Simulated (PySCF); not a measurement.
Gas-phase reaction: C2HF3 + CH2F2 = C2F4 + CH3F

Energies from PySCF, thermal terms from the rigid-rotor harmonic-oscillator model, ideal gas at 1 bar. † marks an energy on the PBE0/def2-TZVP geometry and frequencies; other levels use their own. MP2 freezes the core. 6-31G* has spherical d functions here. All species are closed-shell singlets. B3LYP is the form with VWN-RPA correlation. MP2 isn't extrapolated to the basis-set limit; its ΔH°(298 K) is 39.5 kJ in def2-SVP and 43.1 kJ in def2-TZVPP. The harmonic model lacks anharmonicity and excited electronic states, which grow with temperature; levels with a mode under 35 cm⁻¹ are left out.

ΔH° and ΔS° at 298 K: B3LYP/def2-TZVP† 38 kJ, -17 J/K; BLYP/def2-TZVP† 37 kJ, -17 J/K; HF/6-31G* 44 kJ, -18 J/K; HF/def2-TZVP† 47 kJ, -17 J/K; MP2/def2-SVP† 40 kJ, -17 J/K.

Problem. With the heat capacities included, give log10 K (1 bar) at 500, 600, 1000, 1800, 2500 K from B3LYP/def2-TZVP†, BLYP/def2-TZVP†, HF/6-31G*, HF/def2-TZVP†, MP2/def2-SVP†.

Solution. 
```json
[
 {"T (K)": "500", "B3LYP/def2-TZVP†": "-4.8", "BLYP/def2-TZVP†": "-4.7", "HF/6-31G*": "-5.5", "HF/def2-TZVP†": "-5.8", "MP2/def2-SVP†": "-5.0"},
 {"T (K)": "600", "B3LYP/def2-TZVP†": "-4.1", "BLYP/def2-TZVP†": "-4.0", "HF/6-31G*": "-4.7", "HF/def2-TZVP†": "-4.9", "MP2/def2-SVP†": "-4.3"},
 {"T (K)": "1000", "B3LYP/def2-TZVP†": "-2.8", "BLYP/def2-TZVP†": "-2.7", "HF/6-31G*": "-3.1", "HF/def2-TZVP†": "-3.3", "MP2/def2-SVP†": "-2.9"},
 {"T (K)": "1800", "B3LYP/def2-TZVP†": "-1.9", "BLYP/def2-TZVP†": "-1.8", "HF/6-31G*": "-2.0", "HF/def2-TZVP†": "-2.1", "MP2/def2-SVP†": "-1.9"},
 {"T (K)": "2500", "B3LYP/def2-TZVP†": "-1.6", "BLYP/def2-TZVP†": "-1.5", "HF/6-31G*": "-1.7", "HF/def2-TZVP†": "-1.7", "MP2/def2-SVP†": "-1.6"}
]
```
